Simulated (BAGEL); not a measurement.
# HOF (hypofluorous acid): CASPT2(14,9)/6-31G(d) (density fitting with cc-pvqz-jkfit, spherical functions)

What is the energy change on altering one bond length of HOF (hypofluorous acid) at CASPT2(14,9)/6-31G* (density fitting with cc-pvqz-jkfit, spherical functions)? 

The calculation is run with BAGEL 1.2.2.

7 further runs of the same task are left out: 7 set aside as unsound or not needed.

**1. The molecule**

HOF: 3 atoms, total charge 0, spin state singlet. SMILES: `OF`. The shape is that of a PBE0-D4/def2-TZVP optimisation.

Bond lengths: O1–F2 1.406 Å, O1–H3 0.969 Å. Angles: F2–O1–H3 99.1°.

**2. The energy at CASPT2(14,9)/6-31G(d) (density fitting with cc-pvqz-jkfit, spherical functions)**

File job.json:

```json
{ "bagel" : [

{
  "title" : "molecule",
  "basis" : "6-31gs.json",
  "df_basis" : "cc-pvqz-jkfit",
  "angstrom" : true,
  "geometry" : [
    { "atom" : "O", "xyz" : [    0.430590,   -0.210340,    0.216330 ] },
    { "atom" : "F", "xyz" : [   -0.221910,    1.014620,   -0.010980 ] },
    { "atom" : "H", "xyz" : [   -0.208690,   -0.804280,   -0.205350 ] }
  ]
},
{
  "title" : "hf"
},
{
  "title" : "casscf",
  "nstate" : 1,
  "nact" : 9,
  "nclosed" : 2,
  "maxiter" : 200,
  "natocc" : true
},
{
  "title" : "print",
  "file" : "orbitals.molden",
  "orbitals" : true
},
{
  "title" : "smith",
  "method" : "caspt2",
  "ms" : true,
  "xms" : true,
  "sssr" : true,
  "shift" : 0.0,
  "ncore" : 2
}

]}
```

The basis set 6-31G* is read from a file made from the Basis Set Exchange's data (not shown).

The run is started by

```console
BAGEL_NUM_THREADS=1 BAGEL job.json > job.out
```

The program printed:

```text
* using 1 threads per process

  ===============================================================
  ===============================================================

  *** Geometry ***

  { "atom" : "O", "xyz" : [      0.813697,     -0.397485,      0.408804 ] },
  { "atom" : "F", "xyz" : [     -0.419349,      1.917354,     -0.020749 ] },
  { "atom" : "H", "xyz" : [     -0.394367,     -1.519869,     -0.388055 ] },

  Number of auxiliary basis functions:      263

  Since a DF basis is specified, we compute 2- and 3-index integrals:
    o Being stored without compression. Storage requirement is 0.002 GB

  Number of basis functions:       30
  Number of electrons      :       18

    * METHOD: MOLECULE                             0.04

  *** RHF ***

  === Nuclear Repulsion ===
    34.0627011079

      * DIIS with orbital gradients will be used.

  === RHF iteration (6-31gs.json) ===
      0       -174.67858312          0.02517294           0.00
      1       -174.71925759          0.00880770           0.00
      2       -174.72519234          0.00238434           0.00
      3       -174.72561085          0.00094510           0.00
      4       -174.72567717          0.00025480           0.00
      5       -174.72568682          0.00009381           0.00
      6       -174.72568888          0.00002988           0.00
      7       -174.72568913          0.00000921           0.00
      8       -174.72568915          0.00000389           0.00
      9       -174.72568915          0.00000173           0.00
     10       -174.72568915          0.00000054           0.00
     11       -174.72568915          0.00000023           0.00
     12       -174.72568915          0.00000005           0.00
     13       -174.72568915          0.00000002           0.00
     14       -174.72568915          0.00000001           0.00
    * SCF iteration converged.

    * Permanent dipole moment:
           (    0.377656,     0.730362,     0.291196) a.u.

    * METHOD: HF                                   0.09

  ---------------------------
      CASSCF calculation
  ---------------------------

    * nstate   :      1
    * nclosed  :      2
    * nact     :      9
    * nvirt    :     19
  === CASSCF iteration (6-31gs.json) ===

    * Using the second-order algorithm

      0  0      -174.77498689     9.85e-03      0.02

      1  0      -174.81058183     2.57e-03      0.05

      2  0      -174.81195141     3.85e-04      0.05

      3  0      -174.81196553     1.05e-04      0.05

      4  0      -174.81196641     2.96e-05      0.05

      5  0      -174.81196650     8.97e-06      0.05

      6  0      -174.81196651     2.94e-06      0.05

      7  0      -174.81196651     1.03e-06      0.05

      8  0      -174.81196651     3.75e-07      0.05

      9  0      -174.81196651     1.42e-07      0.05

     10  0      -174.81196651     5.43e-08      0.05

     11  0      -174.81196651     2.10e-08      0.05

     12  0      -174.81196651     8.17e-09      0.05

    * Second-order optimization converged. *

     guess   0:   closed 1111111..            open .........

  === FCI iteration ===

      0  0      -174.72297939     1.12e-02      0.00
      1  0      -174.80473769     3.41e-03      0.00
      2  0      -174.81146163     8.90e-04      0.00
      3  0      -174.81190715     2.82e-04      0.00
      4  0      -174.81195944     9.41e-05      0.00
      5  0      -174.81196574     3.18e-05      0.00
      6  0      -174.81196644     1.06e-05      0.00
      7  0      -174.81196650     3.43e-06      0.00
      8  0      -174.81196651     1.30e-06      0.00
      9  0      -174.81196651     4.24e-07      0.00
     10  0      -174.81196651     1.69e-07      0.00
     11  0      -174.81196651     6.34e-08      0.00
     12  0      -174.81196651     2.31e-08      0.00
     13  0      -174.81196651     8.18e-09      0.00
     14  0      -174.81196651     2.78e-09      0.00
     15  0      -174.81196651     8.35e-10      0.00
     16  0      -174.81196651     2.48e-10      0.00
     17  0 *    -174.81196651     6.47e-11      0.00

     * ci vector, state   0, <S^2> = -0.0000
       2222222..     0.9728707292
       222222.2.    -0.1921094850
       22222.2.2    -0.0979976733

    * METHOD: CASSCF                               0.67

    * METHOD: PRINT                                0.00

  === SMITH program ===

    * freezing 2 orbitals

    * Approximate memory requirement for SMITH calulation per MPI process:
      o Storage requirement for T-amplitude, lambda, and residual is 0.00 GB
      o Storage requirement for MO integrals is 0.00 GB
    * Calculating and saving rdm4f

    * Zeroth order energy : state  0      -12.4553387254

    * CASPT2 iteration is performed using redundant basis

      ---- iteration ----

        0    -0.27227723     0.01183609      0.22
        1    -0.27323144     0.00092086      0.24
        2    -0.27324282     0.00010763      0.24
        3    -0.27324293     0.00001154      0.24
        4    -0.27324293     0.00000167      0.24
        5    -0.27324293     0.00000030      0.23

      -------------------

    * CASPT2 energy : state  0     -175.0852094391
        reference weight              0.9400026452

    * METHOD: SMITH                                3.60

  ===============================================================
```

Wall time 4.8 s (1 thread of Arm Neoverse V2, shared host); peak memory 0.16 GiB.

**3. The distorted shape at the same level**

File input.json:

```json
{ "bagel" : [

{
  "title" : "molecule",
  "basis" : "6-31gs.json",
  "df_basis" : "cc-pvqz-jkfit",
  "angstrom" : "true",
  "geometry" : [
    { "atom" : "O", "xyz" : [       0.526465,      -0.121265,       0.279571 ] },
    { "atom" : "F", "xyz" : [      -0.126035,       1.103695,       0.052261 ] },
    { "atom" : "H", "xyz" : [      -0.208690,      -0.804280,      -0.205350 ] }
  ]
},

{ "title" : "hf" },

{ "title" : "casscf", "nstate" : 1, "nact" : 9, "nclosed" : 2, "maxiter" : 200, "natocc" : "true" },

{ "title" : "print", "file" : "orbitals.molden", "orbitals" : "true" },

{ "title" : "smith", "method" : "caspt2", "ms" : "true", "xms" : "true", "sssr" : "true", "shift" : 0.0, "ncore" : 2 }

]}
```

The basis set 6-31G* is read from a file made from the Basis Set Exchange's data (not shown).

The run is started by

```console
BAGEL_NUM_THREADS=1 BAGEL input.json > input.out
```

The program printed:

```text
* using 1 threads per process

  ===============================================================
  ===============================================================

  *** Geometry ***

  { "atom" : "O", "xyz" : [      0.994875,     -0.229158,      0.528313 ] },
  { "atom" : "F", "xyz" : [     -0.238172,      2.085681,      0.098759 ] },
  { "atom" : "H", "xyz" : [     -0.394367,     -1.519869,     -0.388055 ] },

  Number of auxiliary basis functions:      263

  Since a DF basis is specified, we compute 2- and 3-index integrals:
    o Being stored without compression. Storage requirement is 0.002 GB

  Number of basis functions:       30
  Number of electrons      :       18

    * METHOD: MOLECULE                             0.04

  *** RHF ***

  === Nuclear Repulsion ===
    33.3609564735

      * DIIS with orbital gradients will be used.

  === RHF iteration (6-31gs.json) ===
      0       -174.65276679          0.02609795           0.00
      1       -174.69811096          0.00983190           0.00
      2       -174.70577561          0.00251921           0.00
      3       -174.70631327          0.00110946           0.00
      4       -174.70641737          0.00035735           0.00
      5       -174.70643667          0.00011487           0.00
      6       -174.70643972          0.00003418           0.00
      7       -174.70644002          0.00001133           0.00
      8       -174.70644005          0.00000467           0.00
      9       -174.70644006          0.00000216           0.00
     10       -174.70644006          0.00000068           0.00
     11       -174.70644006          0.00000029           0.00
     12       -174.70644006          0.00000008           0.00
     13       -174.70644006          0.00000003           0.00
     14       -174.70644006          0.00000001           0.00
    * SCF iteration converged.

    * Permanent dipole moment:
           (    0.417265,     0.781797,     0.318947) a.u.

    * METHOD: HF                                   0.09

  ---------------------------
      CASSCF calculation
  ---------------------------

    * nstate   :      1
    * nclosed  :      2
    * nact     :      9
    * nvirt    :     19
  === CASSCF iteration (6-31gs.json) ===

    * Using the second-order algorithm

      0  0      -174.76228474     1.07e-02      0.02

      1  0      -174.80048291     2.38e-03      0.05

      2  0      -174.80079430     2.24e-04      0.05

      3  0      -174.80079637     5.65e-05      0.05

      4  0      -174.80079648     1.68e-05      0.06

      5  0      -174.80079649     5.38e-06      0.05

      6  0      -174.80079649     1.79e-06      0.06

      7  0      -174.80079649     6.02e-07      0.05

      8  0      -174.80079649     2.05e-07      0.05

      9  0      -174.80079649     7.04e-08      0.05

     10  0      -174.80079649     2.43e-08      0.05

     11  0      -174.80079649     8.44e-09      0.05

    * Second-order optimization converged. *

     guess   0:   closed 1111111..            open .........

  === FCI iteration ===

      0  0      -174.70311652     1.13e-02      0.00
      1  0      -174.79095004     3.73e-03      0.00
      2  0      -174.80005906     1.04e-03      0.00
      3  0      -174.80070742     3.40e-04      0.00
      4  0      -174.80078369     1.26e-04      0.00
      5  0      -174.80079478     4.53e-05      0.00
      6  0      -174.80079627     1.69e-05      0.00
      7  0      -174.80079646     6.75e-06      0.00
      8  0      -174.80079648     3.15e-06      0.00
      9  0      -174.80079649     1.20e-06      0.00
     10  0      -174.80079649     4.63e-07      0.00
     11  0      -174.80079649     2.08e-07      0.00
     12  0      -174.80079649     8.71e-08      0.00
     13  0      -174.80079649     3.77e-08      0.00
     14  0      -174.80079649     1.51e-08      0.00
     15  0      -174.80079649     5.20e-09      0.00
     16  0      -174.80079649     1.90e-09      0.00
     17  0      -174.80079649     7.48e-10      0.00
     18  0      -174.80079649     2.72e-10      0.00
     19  0 *    -174.80079649     8.61e-11      0.00

     * ci vector, state   0, <S^2> = 0.0000
       2222222..    -0.9684356113
       222222.2.     0.1914935178
       22222.2.2     0.1300234572

    * METHOD: CASSCF                               0.63

    * METHOD: PRINT                                0.00

  === SMITH program ===

    * freezing 2 orbitals

    * Approximate memory requirement for SMITH calulation per MPI process:
      o Storage requirement for T-amplitude, lambda, and residual is 0.00 GB
      o Storage requirement for MO integrals is 0.00 GB
    * Calculating and saving rdm4f

    * Zeroth order energy : state  0      -12.2489069537

    * CASPT2 iteration is performed using redundant basis

      ---- iteration ----

        0    -0.27264016     0.01138402      0.23
        1    -0.27353264     0.00079951      0.24
        2    -0.27354161     0.00008694      0.25
        3    -0.27354169     0.00000984      0.25
        4    -0.27354169     0.00000134      0.25
        5    -0.27354169     0.00000021      0.24

      -------------------

    * CASPT2 energy : state  0     -175.0743381813
        reference weight              0.9393159726

    * METHOD: SMITH                                3.66

  ===============================================================
```

It took 4.8 s on 1 thread of Arm Neoverse V2, shared host; peak memory 0.16 GiB.

**4. Results**

At CASPT2(14,9)/6-31G* (density fitting with cc-pvqz-jkfit, spherical functions), 2 core orbitals frozen:

```
                                                         quantity          value
                                        first shape: total energy  -175.08521 Eh
                                    distorted shape: total energy  -175.07434 Eh
energy change with the O1–H3 bond stretched from 0.969 to 1.115 Å       0.296 eV
```

What this shows: With the O1–H3 bond stretched from 0.969 to 1.115 Å the energy rises by 0.30 eV (28.5 kJ/mol). The first shape isn't relaxed at this level, so the change isn't measured from a minimum.
